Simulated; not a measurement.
## Molecular dynamics of ClH$_{4}$NSi

The input (input.yaml):

```yaml
crystal:
  periodic: [false, false, false]
  atoms:
    - { symbol: Si, position_ang: [0.319701, 0.128481, -0.256204] }
    - { symbol: "N", position_ang: [0.924998, -0.067724, 1.493124] }
    - { symbol: H, position_ang: [0.458999, -0.578004, 2.263766] }
    - { symbol: H, position_ang: [1.498246, 0.704334, 1.855907] }
    - { symbol: H, position_ang: [1.735167, -0.411253, 0.420746] }
    - { symbol: Cl, position_ang: [-0.936612, 1.80643, -0.382976] }
    - { symbol: H, position_ang: [-0.642399, -1.035563, -0.231461] }
basis:
  gaussian: { orbitals: "6-31G*" }
hamiltonian:
  xc: lda
md:
  timestep: 0.5
  n_steps: 200
  ensemble: nve
  temperature: 100.0
  initial_velocities: maxwell_boltzmann
  seed: 9409
```

Launched with:

```bash
$ dft run input.yaml --threads 1 --pin off --max-ram 2048MiB --backend cpu --events-out ev --progress --plain --runs-dir out
```

It starts at the highest image of a converged band. Of that band: A structure lower than the last end lies on the path between it and the top, so the climb from that side starts below the end, which may itself be a saddle point or a shallow side well. Neighbouring images differ by up to 1.2 eV, so the band resolves the path poorly. A vibrational analysis at the climbing image gives one clearly imaginary mode, 1347i cm⁻¹: a first-order saddle point.

Output, in part (one step line in 4, the closing report, with atoms numbered from 0):

```
md step     0: t =     0.00 fs  T =   100.0 K  F+E_penalty+E_count = -21868.57273045 eV  E_kin = 0.064630 eV  conserved = -21868.50810045 eV  (26 SCF iters)
md step     4: t =     2.00 fs  T =    86.6 K  F+E_penalty+E_count = -21868.56391843 eV  E_kin = 0.055998 eV  conserved = -21868.50792069 eV  (30 SCF iters)
md step     8: t =     4.00 fs  T =    91.6 K  F+E_penalty+E_count = -21868.56711572 eV  E_kin = 0.059186 eV  conserved = -21868.50792944 eV  (31 SCF iters)
md step    12: t =     6.00 fs  T =   131.3 K  F+E_penalty+E_count = -21868.59262421 eV  E_kin = 0.084885 eV  conserved = -21868.50773966 eV  (29 SCF iters)
md step    16: t =     8.00 fs  T =   277.5 K  F+E_penalty+E_count = -21868.68675705 eV  E_kin = 0.179350 eV  conserved = -21868.50740738 eV  (29 SCF iters)
md step    20: t =    10.00 fs  T =   636.4 K  F+E_penalty+E_count = -21868.91945590 eV  E_kin = 0.411300 eV  conserved = -21868.50815597 eV  (29 SCF iters)
md step    24: t =    12.00 fs  T =   944.7 K  F+E_penalty+E_count = -21869.12053224 eV  E_kin = 0.610558 eV  conserved = -21868.50997400 eV  (27 SCF iters)
md step    28: t =    14.00 fs  T =  1212.3 K  F+E_penalty+E_count = -21869.29221918 eV  E_kin = 0.783535 eV  conserved = -21868.50868416 eV  (27 SCF iters)
md step    32: t =    16.00 fs  T =  1432.0 K  F+E_penalty+E_count = -21869.43652265 eV  E_kin = 0.925529 eV  conserved = -21868.51099347 eV  (27 SCF iters)
md step    36: t =    18.00 fs  T =  1073.1 K  F+E_penalty+E_count = -21869.20059353 eV  E_kin = 0.693556 eV  conserved = -21868.50703762 eV  (28 SCF iters)
md step    40: t =    20.00 fs  T =  1327.8 K  F+E_penalty+E_count = -21869.36629198 eV  E_kin = 0.858176 eV  conserved = -21868.50811605 eV  (29 SCF iters)
md step    44: t =    22.00 fs  T =  1746.4 K  F+E_penalty+E_count = -21869.64250217 eV  E_kin = 1.128699 eV  conserved = -21868.51380332 eV  (27 SCF iters)
md step    48: t =    24.00 fs  T =  1334.4 K  F+E_penalty+E_count = -21869.36740816 eV  E_kin = 0.862404 eV  conserved = -21868.50500368 eV  (27 SCF iters)
md step    52: t =    26.00 fs  T =  1555.9 K  F+E_penalty+E_count = -21869.51824705 eV  E_kin = 1.005573 eV  conserved = -21868.51267379 eV  (27 SCF iters)
md step    56: t =    28.00 fs  T =  1052.7 K  F+E_penalty+E_count = -21869.18736219 eV  E_kin = 0.680333 eV  conserved = -21868.50702906 eV  (26 SCF iters)
md step    60: t =    30.00 fs  T =  1102.1 K  F+E_penalty+E_count = -21869.21997212 eV  E_kin = 0.712262 eV  conserved = -21868.50771004 eV  (29 SCF iters)
md step    64: t =    32.00 fs  T =  1422.8 K  F+E_penalty+E_count = -21869.43319319 eV  E_kin = 0.919549 eV  conserved = -21868.51364383 eV  (27 SCF iters)
md step    68: t =    34.00 fs  T =  1090.7 K  F+E_penalty+E_count = -21869.21071613 eV  E_kin = 0.704951 eV  conserved = -21868.50576480 eV  (28 SCF iters)
md step    72: t =    36.00 fs  T =  1269.8 K  F+E_penalty+E_count = -21869.33287290 eV  E_kin = 0.820691 eV  conserved = -21868.51218238 eV  (28 SCF iters)
md step    76: t =    38.00 fs  T =   717.4 K  F+E_penalty+E_count = -21868.97030890 eV  E_kin = 0.463636 eV  conserved = -21868.50667251 eV  (29 SCF iters)
md step    80: t =    40.00 fs  T =   844.1 K  F+E_penalty+E_count = -21869.05362202 eV  E_kin = 0.545555 eV  conserved = -21868.50806711 eV  (29 SCF iters)
md step    84: t =    42.00 fs  T =  1118.4 K  F+E_penalty+E_count = -21869.23603844 eV  E_kin = 0.722834 eV  conserved = -21868.51320405 eV  (28 SCF iters)
md step    88: t =    44.00 fs  T =  1003.0 K  F+E_penalty+E_count = -21869.15592268 eV  E_kin = 0.648261 eV  conserved = -21868.50766138 eV  (27 SCF iters)
md step    92: t =    46.00 fs  T =  1256.3 K  F+E_penalty+E_count = -21869.32369394 eV  E_kin = 0.811965 eV  conserved = -21868.51172927 eV  (29 SCF iters)
md step    96: t =    48.00 fs  T =   718.8 K  F+E_penalty+E_count = -21868.97160248 eV  E_kin = 0.464560 eV  conserved = -21868.50704219 eV  (29 SCF iters)
md step   100: t =    50.00 fs  T =   759.0 K  F+E_penalty+E_count = -21868.99907197 eV  E_kin = 0.490509 eV  conserved = -21868.50856254 eV  (30 SCF iters)
md step   104: t =    52.00 fs  T =   835.3 K  F+E_penalty+E_count = -21869.05155654 eV  E_kin = 0.539868 eV  conserved = -21868.51168817 eV  (30 SCF iters)
md step   108: t =    54.00 fs  T =   801.2 K  F+E_penalty+E_count = -21869.02684642 eV  E_kin = 0.517842 eV  conserved = -21868.50900452 eV  (28 SCF iters)
md step   112: t =    56.00 fs  T =  1002.1 K  F+E_penalty+E_count = -21869.15852607 eV  E_kin = 0.647641 eV  conserved = -21868.51088549 eV  (30 SCF iters)
md step   116: t =    58.00 fs  T =   589.7 K  F+E_penalty+E_count = -21868.88847781 eV  E_kin = 0.381111 eV  conserved = -21868.50736713 eV  (30 SCF iters)
md step   120: t =    60.00 fs  T =   693.8 K  F+E_penalty+E_count = -21868.95651054 eV  E_kin = 0.448420 eV  conserved = -21868.50809030 eV  (29 SCF iters)
md step   124: t =    62.00 fs  T =   958.0 K  F+E_penalty+E_count = -21869.13145981 eV  E_kin = 0.619143 eV  conserved = -21868.51231704 eV  (29 SCF iters)
md step   128: t =    64.00 fs  T =   908.3 K  F+E_penalty+E_count = -21869.09498277 eV  E_kin = 0.587034 eV  conserved = -21868.50794907 eV  (28 SCF iters)
md step   132: t =    66.00 fs  T =  1189.4 K  F+E_penalty+E_count = -21869.28005667 eV  E_kin = 0.768731 eV  conserved = -21868.51132612 eV  (27 SCF iters)
md step   136: t =    68.00 fs  T =   849.4 K  F+E_penalty+E_count = -21869.05638860 eV  E_kin = 0.548959 eV  conserved = -21868.50742951 eV  (30 SCF iters)
md step   140: t =    70.00 fs  T =   991.0 K  F+E_penalty+E_count = -21869.14918575 eV  E_kin = 0.640465 eV  conserved = -21868.50872098 eV  (30 SCF iters)
md step   144: t =    72.00 fs  T =  1166.6 K  F+E_penalty+E_count = -21869.26471162 eV  E_kin = 0.753966 eV  conserved = -21868.51074577 eV  (28 SCF iters)
md step   148: t =    74.00 fs  T =  1304.7 K  F+E_penalty+E_count = -21869.35339840 eV  E_kin = 0.843208 eV  conserved = -21868.51019039 eV  (27 SCF iters)
md step   152: t =    76.00 fs  T =  1548.5 K  F+E_penalty+E_count = -21869.51184478 eV  E_kin = 1.000795 eV  conserved = -21868.51104996 eV  (27 SCF iters)
md step   156: t =    78.00 fs  T =  1262.1 K  F+E_penalty+E_count = -21869.32361802 eV  E_kin = 0.815717 eV  conserved = -21868.50790119 eV  (28 SCF iters)
md step   160: t =    80.00 fs  T =  1352.3 K  F+E_penalty+E_count = -21869.38279509 eV  E_kin = 0.873965 eV  conserved = -21868.50882965 eV  (29 SCF iters)
md step   164: t =    82.00 fs  T =  1470.1 K  F+E_penalty+E_count = -21869.46166771 eV  E_kin = 0.950155 eV  conserved = -21868.51151256 eV  (27 SCF iters)
md step   168: t =    84.00 fs  T =  1312.4 K  F+E_penalty+E_count = -21869.35612106 eV  E_kin = 0.848182 eV  conserved = -21868.50793937 eV  (27 SCF iters)
md step   172: t =    86.00 fs  T =  1577.6 K  F+E_penalty+E_count = -21869.53140799 eV  E_kin = 1.019611 eV  conserved = -21868.51179710 eV  (27 SCF iters)
md step   176: t =    88.00 fs  T =  1209.0 K  F+E_penalty+E_count = -21869.28939009 eV  E_kin = 0.781368 eV  conserved = -21868.50802199 eV  (27 SCF iters)
md step   180: t =    90.00 fs  T =  1125.1 K  F+E_penalty+E_count = -21869.23530398 eV  E_kin = 0.727122 eV  conserved = -21868.50818248 eV  (27 SCF iters)
md step   184: t =    92.00 fs  T =  1270.4 K  F+E_penalty+E_count = -21869.33244186 eV  E_kin = 0.821035 eV  conserved = -21868.51140700 eV  (27 SCF iters)
md step   188: t =    94.00 fs  T =  1106.1 K  F+E_penalty+E_count = -21869.22362783 eV  E_kin = 0.714878 eV  conserved = -21868.50875019 eV  (27 SCF iters)
md step   192: t =    96.00 fs  T =  1245.8 K  F+E_penalty+E_count = -21869.31608211 eV  E_kin = 0.805186 eV  conserved = -21868.51089616 eV  (27 SCF iters)
md step   196: t =    98.00 fs  T =  1044.4 K  F+E_penalty+E_count = -21869.18385258 eV  E_kin = 0.675001 eV  conserved = -21868.50885133 eV  (27 SCF iters)
md step   200: t =   100.00 fs  T =   959.1 K  F+E_penalty+E_count = -21869.12810267 eV  E_kin = 0.619847 eV  conserved = -21868.50825598 eV  (26 SCF iters)
Total energy: -21869.12812859 eV, -803.6756352983 hartree
Atom 0 at     0.378427     0.046576    -0.466217 Å, force     0.837932    -0.944112    -3.297655 eV/Å
Atom 1 at     0.745276     0.211033     1.302499 Å, force    -0.547923     0.033860     3.369948 eV/Å
Atom 2 at    -0.187612     0.799905     1.507154 Å, force     2.182237    -0.261768     0.227476 eV/Å
Atom 3 at     1.700298     0.735624     1.463586 Å, force    -2.243615    -1.227663     0.290283 eV/Å
Atom 4 at     0.553696    -0.699651     1.846594 Å, force     1.266582     1.237402    -0.565466 eV/Å
Atom 5 at    -0.865153     1.729539    -0.149002 Å, force    -1.221938     1.188060    -0.348817 eV/Å
Atom 6 at    -0.668319    -1.043728    -0.236595 Å, force    -0.273275    -0.025779     0.324231 eV/Å
Dipole moment:     0.348537    -0.259736     1.151631 e Å
```

All steps were run. The conserved energy stayed within 0.85 meV per atom of its start (net change -0.022 meV per atom), so the integration is sound. The kinetic energy rose, since the run started high on the potential surface and went downhill. A run of 0.1 ps of so small a system gives no equilibrium averages. The orbitals stay closed-shell, which can raise the energy where a bond breaks towards radicals; this wasn't checked here.

Between its relaxed ends the band would form N2–H5 and break Si1–H5. These pairs go: N2–H5 1.39 → 1.08 Å, Si1–H5 1.66 → 2.44 Å. In the last frame they stand as after the step (other bonds may differ from the relaxed reactants and products). It ends as one piece, ClH4NSi. Pairs count as bonded within 1.25 times the sum of covalent radii (0.12 Å more for H–H).

Last frame:

```xyz
7
Properties=species:S:1:pos:R:3
Si 0.378 0.047 -0.466
N 0.745 0.211 1.302
H -0.188 0.800 1.507
H 1.700 0.736 1.464
H 0.554 -0.700 1.847
Cl -0.865 1.730 -0.149
H -0.668 -1.044 -0.237
```

Time of the run: 3.3 min on 1 thread of Arm Neoverse V1 (shared host), peak memory 0.1 GiB.
